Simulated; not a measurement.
A nudged elastic band was laid between two geometries of C4H5 (9 atoms, charge 1, multiplicity 1).

Level of theory: RKS PBE0-D4/6-31G*.

- movable images: 9
- climbing image: yes
- spring: 5.0 eV/Å²
- optimiser: quadratic models (default)
- start path: through a guess of the saddle point
- force threshold: 0.05 eV/Å
- iteration limit: 60
- end points: relaxed

Image 0:

```xyz
9
Properties=species:S:1:pos:R:3
C -0.562 1.337 -1.809
C -0.060 0.791 -0.836
C 0.508 0.199 0.254
C -0.017 -0.968 0.938
H -1.006 1.815 -2.666
H 0.777 -1.738 0.958
H 1.432 0.648 0.632
H -0.132 -0.718 2.009
H -0.941 -1.366 0.521
```

Image 10:

```xyz
9
Properties=species:S:1:pos:R:3
C -0.041 0.392 -1.829
C 0.197 0.299 -0.575
C 0.461 0.207 0.767
C -0.321 -0.624 1.526
H -0.737 1.141 -2.218
H 0.446 -0.274 -2.547
H 1.275 0.787 1.199
H -0.149 -0.729 2.595
H -1.131 -1.198 1.083
```

(1) Which bonds break or form, and what moves?

(2) What energy profile does the band end with?

(3) What is the geometry of the highest image?

(4) What are the harmonic wavenumbers there?

## Answers

(1) Bonds broken: C4–H6. Bonds formed: C1–H6.

(2) The forces met the threshold. The highest image is number 5 of 0 to 10, 42.0 kcal/mol above the first end and 53.6 kcal/mol above the last; the last end lies 11.5 kcal/mol below the first. A vibrational analysis at the climbing image gives one clearly imaginary mode, 751i cm⁻¹: a first-order saddle point. The orbitals stay closed-shell, which can raise the energy where a bond breaks towards radicals; this wasn't checked here. Limits of this set-up: the dipole of an ion depends on the origin.

```csv
image,path coordinate (Å),energy (kcal/mol),C4–H6 (Å),C1–H6 (Å)
0,0.00,0.0,1.11,4.35
1,0.57,0.3,1.11,4.09
2,1.13,2.5,1.12,3.68
3,1.70,15.7,1.26,3.19
4,2.27,32.1,1.74,2.73
5,2.84,42.0,2.09,2.17
6,3.37,32.3,2.54,1.82
7,3.90,16.1,2.95,1.31
8,4.44,-1.7,3.41,1.11
9,4.97,-9.9,3.85,1.10
10,5.50,-11.5,4.16,1.09
```

(3) 
```xyz
9
Properties=species:S:1:pos:R:3
C -0.395 1.033 -1.815
C -0.060 0.624 -0.716
C 0.445 0.113 0.554
C -0.233 -0.815 1.290
H -0.709 1.386 -2.781
H 0.568 -0.497 -0.613
H 1.386 0.547 0.888
H 0.146 -1.111 2.264
H -1.148 -1.279 0.929
```

(4) 751i, 210, 292, 517, 567, 706, 730, 760, 860, 1063, 1082, 1102, 1311, 1431, 1606, 2062, 2235, 3205, 3227, 3315, 3447 cm⁻¹.

Time of the run: 5.5 min on 1 thread of Arm Neoverse V1, with other jobs on the host, peak memory 0.13 GiB.
